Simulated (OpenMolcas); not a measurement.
**H3O+ (oxonium) at FNO-MP2/cc-pVTZ (RICD fitting, virtual fraction 0.5)**

What is the energy change on altering one bond length of H3O+ (oxonium) at FNO-MP2/cc-pVTZ (RICD fitting, virtual fraction 0.5)? 

Program for the calculation: OpenMolcas 26.06.

### Step 1. Starting point

H3O+ has 4 atoms, charge +1, and is taken as a singlet. SMILES: `[OH3+]`. The coordinates come from a GFN2-xTB relaxation.

Bond lengths: O1–H2 0.983 Å, O1–H3 0.983 Å, O1–H4 0.984 Å. Angles: H2–O1–H3 112.0°, H2–O1–H4 112.0°, H3–O1–H4 112.0°.

### Step 2. A single-point energy at FNO-MP2/cc-pVTZ (RICD fitting, virtual fraction 0.5)

job.input reads:

```
&gateway
baslib=$CurrDir
coord
4
angstrom
O        0.196050      -0.061020      -0.056900
H        0.214230       0.919440       0.016470
H       -0.413410      -0.366620      -0.765680
H        0.003130      -0.491800       0.806120
basis=cc-pVTZ
group=NoSym
ricd
&seward
&scf
charge=1
prorbitals=0
&mbpt2
fnomp2=0.5
domp2
frozen=1
```

The basis set cc-pVTZ is read from a file made from the Basis Set Exchange's data (not shown).

Launch:

```bash
$ export MOLCAS_MEM=1860
$ pymolcas job.input > job.log
```

Log:

```text
--- Start Module: gateway ---
[...]
--- Stop Module: gateway /rc=_RC_ALL_IS_WELL_ ---
[...]
      Basis functions           72
[...]
--- Start Module: scf ---
[...]
       Convergence after  12 Iterations
[...]
::    Total SCF energy                                -76.3385283575
[...]
      Total spin, S                                     0.0000000000
[...]
      Total electronic charge=   10.000000
      Total            charge=    1.000000
[...]
      Dipole Moment (debye):
      Origin of the operator (angstrom)=    0.1545   -0.0481   -0.0448
                   X= -1.5766E+00               Y=  4.9064E-01               Z=  4.5766E-01           Total=  1.7134E+00
      Center of Charge (angstrom)
[...]
--- Stop Module: scf /rc=_RC_ALL_IS_WELL_ ---
--- Start Module: mbpt2 ---
[...]
WARNING!
Default frozen orbitals as non valence orbitals is overwritten by user input.
Default values:   1
[...]
       Reference weight ( Cref**2 )         =        0.94814
::    Total MBPT2 energy                              -76.5906352131
[...]
--- Stop Module: mbpt2 /rc=_RC_ALL_IS_WELL_ ---
[...]
```

It took 2.1 s on 1 thread of Arm Neoverse V2, shared host; peak memory 0.17 GiB.

### Step 3. The distorted shape at the same level

job.inp reads:

```
&GATEWAY
 BasLib
 $CurrDir
 Coord
 4
 angstrom
 O        0.348396       0.015371       0.120273
 H        0.366576       0.995831       0.193643
 H       -0.413410      -0.366620      -0.765680
 H        0.155476      -0.415409       0.983293
 Basis
 cc-pVTZ
 Group
 NoSym
 RICD

&SEWARD

&SCF
 Charge
 1
 PrOrbitals
 0

&MBPT2
 FNOMP2
 0.5
 DoMP2
 Frozen
 1
```

The basis set cc-pVTZ is read from a file made from the Basis Set Exchange's data (not shown).

Launch:

```bash
$ export MOLCAS_MEM=1860
$ pymolcas job.inp > job.log
```

Log:

```text
--- Start Module: gateway ---
[...]
--- Stop Module: gateway /rc=_RC_ALL_IS_WELL_ ---
[...]
      Basis functions           72
[...]
--- Start Module: scf ---
[...]
       Convergence after  13 Iterations
[...]
::    Total SCF energy                                -76.2986657535
[...]
      Total spin, S                                     0.0000000000
[...]
      Total electronic charge=   10.000000
      Total            charge=    1.000000
[...]
      Dipole Moment (debye):
      Origin of the operator (angstrom)=    0.2988    0.0243    0.1229
                   X= -2.0236E+00               Y=  2.2916E-01               Z= -1.2892E-01           Total=  2.0406E+00
      Center of Charge (angstrom)
[...]
--- Stop Module: scf /rc=_RC_ALL_IS_WELL_ ---
[...]
--- Start Module: mbpt2 ---
[...]
WARNING!
Default frozen orbitals as non valence orbitals is overwritten by user input.
Default values:   1
[...]
       Reference weight ( Cref**2 )         =        0.94247
::    Total MBPT2 energy                              -76.5584064417
[...]
--- Stop Module: mbpt2 /rc=_RC_ALL_IS_WELL_ ---
[...]
```

It took 2.3 s on 1 thread of Arm Neoverse V2, shared host; peak memory 0.17 GiB.

### Step 4. Outcome

Level: FNO-MP2/cc-pVTZ (RICD fitting, virtual fraction 0.5), 1 core orbital frozen.

```
                                                         quantity         value
                                        first shape: total energy  -76.59064 Eh
                 first shape: HOMO energy (Hartree–Fock orbitals)     -25.92 eV
                 first shape: LUMO energy (Hartree–Fock orbitals)      -3.96 eV
               first shape: HOMO–LUMO gap (Hartree–Fock orbitals)      21.96 eV
          first shape: correlation energy (1 core orbital frozen)    -252.1 mEh
                                    distorted shape: total energy  -76.55841 Eh
             distorted shape: HOMO energy (Hartree–Fock orbitals)     -25.06 eV
             distorted shape: LUMO energy (Hartree–Fock orbitals)      -4.91 eV
           distorted shape: HOMO–LUMO gap (Hartree–Fock orbitals)      20.14 eV
      distorted shape: correlation energy (1 core orbital frozen)    -259.7 mEh
energy change with the O1–H3 bond stretched from 0.983 to 1.229 Å      0.877 eV
```

**Reading.** With the O1–H3 bond stretched from 0.983 to 1.229 Å the energy rises by 0.88 eV (20.2 kcal/mol). The first shape isn't relaxed at this level, so the change isn't measured from a minimum. Mulliken charges (distorted shape) of the mean-field density run from -0.16 on O1 to +0.47 on H3.
